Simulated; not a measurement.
A rate constant, worked out

An elementary step of C2H4O3, singlet (C₂H₄O₃ (COC(=O)O) → C₂H₄O₃ (COC(=O)O); H–O broken or loosened, H–O formed or tightened). The start structure is the reactant molecule, and the electronic barrier above it is 1.517 eV by CCSD(T) at an estimated basis limit (MP2 extrapolated from triple and quadruple zeta, plus CCSD(T) − MP2 in triple zeta). Program: an electronic-structure code. Basis: def2-TZVPP and def2-QZVPP. Cores are frozen in the correlated methods. Extrapolation: Hartree–Fock as exp(−7.88 √X), correlation as X^−2.97. Harmonic wavenumbers at PBE0-D4/def2-TZVP, in cm⁻¹:

Start: 135, 180, 318, 578, 581, 615, 804, 905, 1145, 1171, 1176, 1229, 1390, 1488, 1491, 1499, 1880, 3067, 3149, 3177, 3832.

Saddle: 1895i, 100, 173, 284, 590, 741, 760, 1015, 1139, 1157, 1180, 1228, 1448, 1484, 1490, 1600, 1691, 2287, 3077, 3163, 3191.

Question: Work out the transition-state-theory rate constant at 400 K from these numbers alone (harmonic vibrations; rotation, path degeneracy and anharmonicity left out), and the Wigner tunnelling factor. Use 1 cm⁻¹ = 1.2398 × 10⁻⁴ eV and k_B = 8.617 × 10⁻⁵ eV/K.

Answer: Zero-point energies, half the sums: start 29810/2 cm⁻¹ = 1.8480 eV; saddle, real modes only, 27798/2 cm⁻¹ = 1.7233 eV.
Barrier with zero-point energy: 1.517 + 1.7233 − 1.8480 = 1.3923 eV.
k_BT = 0.03447 eV, so the barrier is 40.39 k_BT.
Vibrational partition functions from the zero-point level, ln q = −Σ ln(1 − exp(−hν/k_BT)): start 2.638, saddle 2.786.
k = (k_BT/h) exp(ln q‡ − ln q) exp(−E0/k_BT), with log₁₀(k_BT/h in s⁻¹) = 12.92: log₁₀ k = 12.92 + (0.148 − 40.39)/2.3026 = -4.56, so k ≈ 3 × 10^(-5) s⁻¹.
Wigner factor: 1 + (hν‡/k_BT)²/24 = 1 + (6.82)²/24 = 2.94, too large for this simple formula to be trusted. A change of 1 kcal/mol (0.043 eV) in the barrier would change k by a factor of 3.5 at this temperature.

No T1 diagnostic of these runs exceeds 0.016.

For scale, one of the runs: CCSD(T)/def2-TZVPP, 211 basis functions (an equivalent command: `dft run in.yaml --threads 4`). The run took 93 s on 4 CPU threads (shared host), with 3.3 GiB of host memory at its peak.
